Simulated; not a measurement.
# C2H4O: geometry and frequencies at several levels

Wanted for C2H4O: geometry and frequencies at several levels.

Computed with an electronic-structure code (the levels named in each step, unless a step's input says otherwise).

## Step 1: The starting structure

Bond lengths: C1–C2 1.321 Å, C2–O3 1.363 Å, C1–H4 1.074 Å, C1–H5 1.073 Å, C2–H6 1.084 Å, O3–H7 0.961 Å. Angles: C1–C2–O3 122.3°, C1–C2–H6 121.5°, O3–C2–H6 116.3°, C2–C1–H4 121.1°, C2–C1–H5 120.8°, H4–C1–H5 118.1°, C2–O3–H7 110.6°.

Coordinates:

```xyz
7

C     1.2617    0.0424   -0.0300
C     0.0326   -0.2109    0.3838
O    -1.0676    0.1604   -0.3309
H     1.4396    0.5577   -0.9559
H     2.1107   -0.2621    0.5507
H    -0.1546   -0.7298    1.3175
H    -1.8717   -0.1051    0.1243
```

## Step 2: A rough first relaxation, PBE-D4/def2-SVP

Input file input.yaml:

```yaml
crystal:
  periodic: [false, false, false]
  atoms:
    - { symbol: C, position_ang: [1.26168, 0.04244, -0.02995] }
    - { symbol: C, position_ang: [0.03257, -0.21089, 0.38377] }
    - { symbol: O, position_ang: [-1.0676, 0.16043, -0.33092] }
    - { symbol: H, position_ang: [1.43962, 0.55769, -0.95587] }
    - { symbol: H, position_ang: [2.11069, -0.26215, 0.5507] }
    - { symbol: H, position_ang: [-0.15462, -0.72977, 1.31748] }
    - { symbol: H, position_ang: [-1.87166, -0.10511, 0.12429] }
basis:
  gaussian: { orbitals: def2-SVP }
hamiltonian:
  xc: pbe
  dispersion: d4
relax:
  f_tol: 0.03
  max_steps: 200
```

Run with:

```bash
dft run input.yaml --threads 2 --pin off --max-ram 5120MiB --backend cpu --events-out ev --progress --plain --runs-dir out
```

What it wrote, shortened:

```text
Warning: RAYON_NUM_THREADS=2 ignored (pool sized by the plan → 2); use --threads N
[...]
Functional definition: PBE
[...]
691 factors; their error is unknown
[...]
mean field -4177.09756904 eV, -153.5055043237 hartree, gradient 3.7e-5 eV, S^2 0.000000; 0 other end points of the search recorded, 0 dependent functions left out
[...]
reference -4177.09759238 eV, -153.5055051817 hartree; 12, 12 occupied and 50, 50 virtual orbitals, 691 factors
relax step   1: F+E_penalty+E_count = -4177.17368245 eV  Δ(F+E_penalty+E_count) = +0.000e0 eV  max|allowed force component| = 1.162e0 eV/Å  Δτ_max = 0.0000 Å  (25 SCF iters, accepted)
[...]
relax step   4: F+E_penalty+E_count = -4177.22800744 eV  Δ(F+E_penalty+E_count) = -1.870e-4 eV  max|allowed force component| = 5.818e-2 eV/Å  Δτ_max = 0.0109 Å  (31 SCF iters, accepted)
[...]
relax step   5: F+E_penalty+E_count = -4177.22812465 eV  Δ(F+E_penalty+E_count) = -1.172e-4 eV  max|allowed force component| = 2.944e-2 eV/Å  Δτ_max = 0.0055 Å  (31 SCF iters, accepted)
691 factors; their error is unknown
mean field -4177.15224001 eV, -153.5075134449 hartree, gradient 1.7e-5 eV, S^2 0.000000; 1 other end points of the search recorded, 0 dependent functions left out
[...]
reference -4177.15226357 eV, -153.5075143106 hartree; 12, 12 occupied and 50, 50 virtual orbitals, 691 factors
Total energy: -4177.22814821 eV, -153.5103030198 hartree
Atom 0 at     1.273492     0.047768    -0.039709 Å, force     0.001810    -0.007689     0.014516 eV/Å
Atom 1 at     0.018811    -0.205278     0.373078 Å, force     0.018887     0.016498    -0.029445 eV/Å
Atom 2 at    -1.084134     0.165405    -0.338231 Å, force    -0.007334    -0.007572     0.013252 eV/Å
Atom 3 at     1.466867     0.574215    -0.986165 Å, force    -0.002747    -0.001495     0.002859 eV/Å
Atom 4 at     2.122808    -0.274981     0.575928 Å, force     0.008164     0.001603    -0.003306 eV/Å
Atom 5 at    -0.171586    -0.735154     1.325657 Å, force    -0.006540    -0.002945     0.005642 eV/Å
Atom 6 at    -1.875579    -0.119334     0.148942 Å, force    -0.012240     0.001600    -0.003518 eV/Å
Dipole moment:    -0.274590    -0.154764     0.270411 e Å
```

Wall time 3.2 s (2 threads of Intel Xeon Platinum 8488C (Sapphire Rapids), shared host); peak memory 0.13 GiB.

The steps of the relaxation:

```csv
step,energy from step 1 (eV),largest force component (eV/Å)
1,0.0000,1.1617
2,-0.0498,0.2961
3,-0.0541,0.0367
4,-0.0543,0.0582
5,-0.0544,0.0294
```

Step 1 is the start.

Before: Bond lengths: C1–C2 1.321 Å, C2–O3 1.363 Å, C1–H4 1.074 Å, C1–H5 1.073 Å, C2–H6 1.084 Å, O3–H7 0.961 Å. Angles: C1–C2–O3 122.3°, C1–C2–H6 121.5°, O3–C2–H6 116.3°, C2–C1–H4 121.1°, C2–C1–H5 120.8°, H4–C1–H5 118.1°, C2–O3–H7 110.6°.

After: Bond lengths: C1–C2 1.345 Å, C2–O3 1.364 Å, C1–H4 1.100 Å, C1–H5 1.098 Å, C2–H6 1.107 Å, O3–H7 0.972 Å. Angles: C1–C2–O3 122.9°, C1–C2–H6 121.0°, O3–C2–H6 116.1°, C2–C1–H4 121.2°, C2–C1–H5 119.6°, H4–C1–H5 119.2°, C2–O3–H7 108.5°.

## Step 3: Relaxation, HF/STO-3G

Input file input.yaml:

```yaml
crystal:
  periodic: [false, false, false]
  atoms:
    - { symbol: C, position_ang: [1.27349238, 0.04776843, -0.03970904] }
    - { symbol: C, position_ang: [0.01881083, -0.20527813, 0.37307836] }
    - { symbol: O, position_ang: [-1.08413397, 0.1654053, -0.33823108] }
    - { symbol: H, position_ang: [1.46686743, 0.57421476, -0.98616549] }
    - { symbol: H, position_ang: [2.12280807, -0.2749815, 0.57592825] }
    - { symbol: H, position_ang: [-0.17158605, -0.73515447, 1.32565716] }
    - { symbol: H, position_ang: [-1.87557868, -0.1193344, 0.14894184] }
basis:
  gaussian: { orbitals: STO-3G }
hamiltonian:
  xc: hf
relax:
  f_tol: 0.002
  max_steps: 150
```

Run with:

```bash
dft run input.yaml --threads 2 --pin off --max-ram 5120MiB --backend cpu --events-out ev --progress --plain --runs-dir out
```

What it wrote, shortened:

```text
Warning: RAYON_NUM_THREADS=2 ignored (pool sized by the plan → 2); use --threads N
[...]
Functional definition: HF
[...]
282 factors; integrals over basis functions are off by at most 1.3e-5 eV
[...]
mean field -4106.44210811 eV, -150.9089640266 hartree, gradient 4.9e-5 eV, S^2 0.000000; 0 other end points of the search recorded, 0 dependent functions left out
[...]
reference -4106.44210811 eV, -150.9089640266 hartree; 12, 12 occupied and 7, 7 virtual orbitals, 282 factors
relax step   1: F+E_penalty+E_count = -4106.44210811 eV  Δ(F+E_penalty+E_count) = +0.000e0 eV  max|allowed force component| = 3.116e0 eV/Å  Δτ_max = 0.0000 Å  (27 SCF iters, accepted)
[...]
relax step   5: F+E_penalty+E_count = -4106.55479365 eV  Δ(F+E_penalty+E_count) = -3.664e-5 eV  max|allowed force component| = 2.860e-2 eV/Å  Δτ_max = 0.0037 Å  (26 SCF iters, accepted)
[...]
mean field -4106.55481191 eV, -150.9131058148 hartree, gradient 1.1e-5 eV, S^2 0.000000; 1 other end points of the search recorded, 0 dependent functions left out
[...]
reference -4106.55481191 eV, -150.9131058148 hartree; 12, 12 occupied and 7, 7 virtual orbitals, 282 factors
Total energy: -4106.55481191 eV, -150.9131058148 hartree
Atom 0 at     1.257641     0.040971    -0.027932 Å, force     0.000555    -0.000211     0.000847 eV/Å
Atom 1 at     0.035638    -0.207705     0.378160 Å, force     0.001048     0.000787    -0.001867 eV/Å
Atom 2 at    -1.082637     0.180296    -0.365144 Å, force    -0.000426    -0.000175     0.000509 eV/Å
Atom 3 at     1.452175     0.557090    -0.955557 Å, force     0.000055    -0.000295     0.000279 eV/Å
Atom 4 at     2.110608    -0.264627     0.556453 Å, force    -0.000448     0.000231    -0.000376 eV/Å
Atom 5 at    -0.159713    -0.728765     1.314756 Å, force    -0.000479    -0.000221     0.000371 eV/Å
Atom 6 at    -1.863031    -0.124619     0.158764 Å, force    -0.000305    -0.000117     0.000238 eV/Å
Dipole moment:    -0.133548    -0.158255     0.281780 e Å
```

Wall time 1.3 s (2 threads of Intel Xeon Platinum 8488C (Sapphire Rapids), shared host); peak memory 0.1 GiB.

The steps of the relaxation:

```
step  energy from step 1 (eV)  largest force component (eV/Å)
   1                   0.0000                          3.1159
   2                  -0.1063                          0.5123
   3                  -0.1123                          0.0620
   4                  -0.1126                          0.0173
   5                  -0.1127                          0.0286
   6                  -0.1127                          0.0019
```

Step 1 is the start.

Before: Bond lengths: C1–C2 1.345 Å, C2–O3 1.364 Å, C1–H4 1.100 Å, C1–H5 1.098 Å, C2–H6 1.107 Å, O3–H7 0.972 Å. Angles: C1–C2–O3 122.9°, C1–C2–H6 121.0°, O3–C2–H6 116.1°, C2–C1–H4 121.2°, C2–C1–H5 119.6°, H4–C1–H5 119.2°, C2–O3–H7 108.5°.

After: Bond lengths: C1–C2 1.312 Å, C2–O3 1.398 Å, C1–H4 1.079 Å, C1–H5 1.078 Å, C2–H6 1.089 Å, O3–H7 0.988 Å. Angles: C1–C2–O3 121.9°, C1–C2–H6 121.6°, O3–C2–H6 116.5°, C2–C1–H4 121.7°, C2–C1–H5 121.0°, H4–C1–H5 117.3°, C2–O3–H7 105.3°.

## Step 4: Frequencies, HF/STO-3G

Input file input.yaml:

```yaml
crystal:
  periodic: [false, false, false]
  atoms:
    - { symbol: C, position_ang: [1.25764092, 0.04097053, -0.02793198] }
    - { symbol: C, position_ang: [0.03563831, -0.20770525, 0.37815991] }
    - { symbol: O, position_ang: [-1.0826372, 0.1802963, -0.36514399] }
    - { symbol: H, position_ang: [1.45217472, 0.55708981, -0.95555696] }
    - { symbol: H, position_ang: [2.11060781, -0.26462727, 0.55645342] }
    - { symbol: H, position_ang: [-0.15971319, -0.72876519, 1.31475608] }
    - { symbol: H, position_ang: [-1.86303137, -0.12461894, 0.15876351] }
basis:
  gaussian: { orbitals: STO-3G }
hamiltonian:
  xc: hf
phonons: {}
```

Run with:

```bash
dft run input.yaml --threads 2 --pin off --max-ram 5120MiB --backend cpu --events-out ev --progress --plain --runs-dir out
```

What it wrote, shortened:

```text
Warning: RAYON_NUM_THREADS=2 ignored (pool sized by the plan → 2); use --threads N
[...]
[... 1 set-up line as earlier in the session ...]
[...]
283 factors; integrals over basis functions are off by at most 9.4e-6 eV
[...]
mean field -4106.55481711 eV, -150.9131060060 hartree, gradient 4.5e-5 eV, S^2 0.000000; 0 other end points of the search recorded, 0 dependent functions left out
[...]
reference -4106.55481711 eV, -150.9131060060 hartree; 12, 12 occupied and 7, 7 virtual orbitals, 283 factors
[...]
283 factors; integrals over basis functions are off by at most 9.5e-6 eV
[...]
mean field -4106.55445511 eV, -150.9130927026 hartree, gradient 1.9e-6 eV, S^2 0.000000; 0 other end points of the search recorded, 0 dependent functions left out
[...]
reference -4106.55445511 eV, -150.9130927026 hartree; 12, 12 occupied and 7, 7 virtual orbitals, 283 factors
[...]
283 factors; integrals over basis functions are off by at most 9.4e-6 eV
[...]
reference -4106.55474973 eV, -150.9131035298 hartree; 12, 12 occupied and 7, 7 virtual orbitals, 283 factors
Total energy: -4106.55481711 eV, -150.9131060060 hartree
Atom 0 at     1.257641     0.040971    -0.027932 Å, force     0.000550    -0.000217     0.000858 eV/Å
Atom 1 at     0.035638    -0.207705     0.378160 Å, force     0.001035     0.000801    -0.001893 eV/Å
Atom 2 at    -1.082637     0.180296    -0.365144 Å, force    -0.000418    -0.000181     0.000520 eV/Å
Atom 3 at     1.452175     0.557090    -0.955557 Å, force     0.000054    -0.000296     0.000280 eV/Å
Atom 4 at     2.110608    -0.264627     0.556453 Å, force    -0.000447     0.000232    -0.000378 eV/Å
Atom 5 at    -0.159713    -0.728765     1.314756 Å, force    -0.000471    -0.000225     0.000378 eV/Å
Atom 6 at    -1.863031    -0.124619     0.158764 Å, force    -0.000303    -0.000114     0.000233 eV/Å
Dipole moment:    -0.133549    -0.158255     0.281780 e Å
Vibrations: 190.47 506.92 792.38 1090.11 1103.50 1200.28 1325.87 1534.02 1610.07 1714.82 2092.85 3654.64 3690.36 3831.40 4267.33 cm⁻¹, zero-point energy 1.773286 eV
```

Run time: 5.6 s. Hardware: 2 threads of Intel Xeon Platinum 8488C (Sapphire Rapids), shared host; peak memory 0.085 GiB.

Harmonic frequencies (cm⁻¹; negative: imaginary): 190, 507, 792, 1090, 1104, 1200, 1326, 1534, 1610, 1715, 2093, 3655, 3690, 3831, 4267.

## Step 5: Relaxation, HF/6-31G*

Input file input.yaml:

```yaml
crystal:
  periodic: [false, false, false]
  atoms:
    - { symbol: C, position_ang: [1.27349238, 0.04776843, -0.03970904] }
    - { symbol: C, position_ang: [0.01881083, -0.20527813, 0.37307836] }
    - { symbol: O, position_ang: [-1.08413397, 0.1654053, -0.33823108] }
    - { symbol: H, position_ang: [1.46686743, 0.57421476, -0.98616549] }
    - { symbol: H, position_ang: [2.12280807, -0.2749815, 0.57592825] }
    - { symbol: H, position_ang: [-0.17158605, -0.73515447, 1.32565716] }
    - { symbol: H, position_ang: [-1.87557868, -0.1193344, 0.14894184] }
basis:
  gaussian: { orbitals: "6-31G*" }
hamiltonian:
  xc: hf
relax:
  f_tol: 0.002
  max_steps: 150
```

Run with:

```bash
dft run input.yaml --threads 2 --pin off --max-ram 5120MiB --backend cpu --events-out ev --progress --plain --runs-dir out
```

What it wrote, shortened:

```text
Warning: RAYON_NUM_THREADS=2 ignored (pool sized by the plan → 2); use --threads N
[...]
[... 1 set-up line as earlier in the session ...]
[...]
602 factors; integrals over basis functions are off by at most 3.5e-4 eV
[...]
mean field -4160.12441446 eV, -152.8817523977 hartree, gradient 7.1e-5 eV, S^2 0.000000; 0 other end points of the search recorded, 0 dependent functions left out
[...]
reference -4160.12441446 eV, -152.8817523977 hartree; 12, 12 occupied and 41, 41 virtual orbitals, 602 factors
relax step   1: F+E_penalty+E_count = -4160.12441446 eV  Δ(F+E_penalty+E_count) = +0.000e0 eV  max|allowed force component| = 1.415e0 eV/Å  Δτ_max = 0.0000 Å  (25 SCF iters, accepted)
[...]
relax step   5: F+E_penalty+E_count = -4160.22336553 eV  Δ(F+E_penalty+E_count) = -2.162e-5 eV  max|allowed force component| = 1.505e-2 eV/Å  Δτ_max = 0.0028 Å  (26 SCF iters, accepted)
[...]
mean field -4160.22337844 eV, -152.8853892571 hartree, gradient 2.7e-5 eV, S^2 0.000000; 1 other end points of the search recorded, 0 dependent functions left out
[...]
reference -4160.22337844 eV, -152.8853892571 hartree; 12, 12 occupied and 41, 41 virtual orbitals, 602 factors
Total energy: -4160.22337844 eV, -152.8853892571 hartree
Atom 0 at     1.255836     0.043639    -0.032799 Å, force     0.000280    -0.000442     0.000315 eV/Å
Atom 1 at     0.033093    -0.208673     0.379712 Å, force     0.001067     0.000044     0.001250 eV/Å
Atom 2 at    -1.065360     0.156750    -0.321863 Å, force     0.000277     0.000370    -0.001047 eV/Å
Atom 3 at     1.439668     0.558057    -0.957785 Å, force    -0.000402     0.000136    -0.000156 eV/Å
Atom 4 at     2.096931    -0.265345     0.557325 Å, force    -0.000410     0.000089    -0.000254 eV/Å
Atom 5 at    -0.156836    -0.723989     1.306165 Å, force    -0.000315     0.000120    -0.000594 eV/Å
Atom 6 at    -1.852652    -0.107799     0.128746 Å, force    -0.000497    -0.000316     0.000487 eV/Å
Dipole moment:    -0.201320    -0.190066     0.336934 e Å
```

Run time: 2.4 s. Hardware: 2 threads of Intel Xeon Platinum 8488C (Sapphire Rapids), shared host; peak memory 0.12 GiB.

Step by step:

| step | energy from step 1 (eV) | largest force component (eV/Å) |
| --- | --- | --- |
| 1 | 0.0000 | 1.4153 |
| 2 | -0.0947 | 0.3597 |
| 3 | -0.0987 | 0.0564 |
| 4 | -0.0989 | 0.0515 |
| 5 | -0.0990 | 0.0151 |
| 6 | -0.0990 | 0.0013 |

Step 1 is the start.

Before: Bond lengths: C1–C2 1.345 Å, C2–O3 1.364 Å, C1–H4 1.100 Å, C1–H5 1.098 Å, C2–H6 1.107 Å, O3–H7 0.972 Å. Angles: C1–C2–O3 122.9°, C1–C2–H6 121.0°, O3–C2–H6 116.1°, C2–C1–H4 121.2°, C2–C1–H5 119.6°, H4–C1–H5 119.2°, C2–O3–H7 108.5°.

After: Bond lengths: C1–C2 1.315 Å, C2–O3 1.354 Å, C1–H4 1.074 Å, C1–H5 1.073 Å, C2–H6 1.077 Å, O3–H7 0.945 Å. Angles: C1–C2–O3 122.7°, C1–C2–H6 121.7°, O3–C2–H6 115.6°, C2–C1–H4 121.4°, C2–C1–H5 120.1°, H4–C1–H5 118.5°, C2–O3–H7 110.7°.

## Step 6: Frequencies, HF/6-31G*

Input file input.yaml:

```yaml
crystal:
  periodic: [false, false, false]
  atoms:
    - { symbol: C, position_ang: [1.25583596, 0.0436386, -0.0327991] }
    - { symbol: C, position_ang: [0.03309268, -0.20867282, 0.37971168] }
    - { symbol: O, position_ang: [-1.06536014, 0.15675027, -0.32186338] }
    - { symbol: H, position_ang: [1.43966841, 0.55805699, -0.95778497] }
    - { symbol: H, position_ang: [2.09693096, -0.26534498, 0.55732476] }
    - { symbol: H, position_ang: [-0.15683571, -0.72398945, 1.30616453] }
    - { symbol: H, position_ang: [-1.85265215, -0.10779862, 0.12874647] }
basis:
  gaussian: { orbitals: "6-31G*" }
hamiltonian:
  xc: hf
phonons: {}
```

Run with:

```bash
dft run input.yaml --threads 2 --pin off --max-ram 5120MiB --backend cpu --events-out ev --progress --plain --runs-dir out
```

What it wrote, shortened:

```text
Warning: RAYON_NUM_THREADS=2 ignored (pool sized by the plan → 2); use --threads N
[...]
[... 1 set-up line as earlier in the session ...]
[...]
601 factors; integrals over basis functions are off by at most 3.3e-4 eV
[...]
mean field -4160.22337850 eV, -152.8853892593 hartree, gradient 6.0e-5 eV, S^2 0.000000; 0 other end points of the search recorded, 0 dependent functions left out
[...]
reference -4160.22337850 eV, -152.8853892593 hartree; 12, 12 occupied and 41, 41 virtual orbitals, 601 factors
[...]
601 factors; integrals over basis functions are off by at most 3.2e-4 eV
[...]
mean field -4160.22308209 eV, -152.8853783662 hartree, gradient 1.3e-6 eV, S^2 0.000000; 0 other end points of the search recorded, 0 dependent functions left out
[...]
reference -4160.22308209 eV, -152.8853783662 hartree; 12, 12 occupied and 41, 41 virtual orbitals, 601 factors
[...]
601 factors; integrals over basis functions are off by at most 3.3e-4 eV
[...]
reference -4160.22332549 eV, -152.8853873110 hartree; 12, 12 occupied and 41, 41 virtual orbitals, 601 factors
Total energy: -4160.22337850 eV, -152.8853892593 hartree
Atom 0 at     1.255836     0.043639    -0.032799 Å, force     0.000282    -0.000445     0.000320 eV/Å
Atom 1 at     0.033093    -0.208673     0.379712 Å, force     0.001054     0.000045     0.001247 eV/Å
Atom 2 at    -1.065360     0.156750    -0.321863 Å, force     0.000282     0.000374    -0.001054 eV/Å
Atom 3 at     1.439668     0.558057    -0.957785 Å, force    -0.000403     0.000135    -0.000154 eV/Å
Atom 4 at     2.096931    -0.265345     0.557325 Å, force    -0.000412     0.000089    -0.000255 eV/Å
Atom 5 at    -0.156836    -0.723989     1.306165 Å, force    -0.000308     0.000120    -0.000595 eV/Å
Atom 6 at    -1.852652    -0.107799     0.128746 Å, force    -0.000495    -0.000319     0.000492 eV/Å
Dipole moment:    -0.201322    -0.190066     0.336934 e Å
Vibrations: 185.10 517.46 785.05 987.52 1048.51 1103.86 1235.85 1419.06 1475.86 1581.41 1906.54 3344.09 3363.49 3442.19 4146.39 cm⁻¹, zero-point energy 1.645418 eV
```

Run time: 10 s. Hardware: 2 threads of Intel Xeon Platinum 8488C (Sapphire Rapids), shared host; peak memory 0.1 GiB.

Harmonic frequencies (cm⁻¹; negative: imaginary): 185, 517, 785, 988, 1049, 1104, 1236, 1419, 1476, 1581, 1907, 3344, 3363, 3442, 4146.

[end of part 1 of 2]
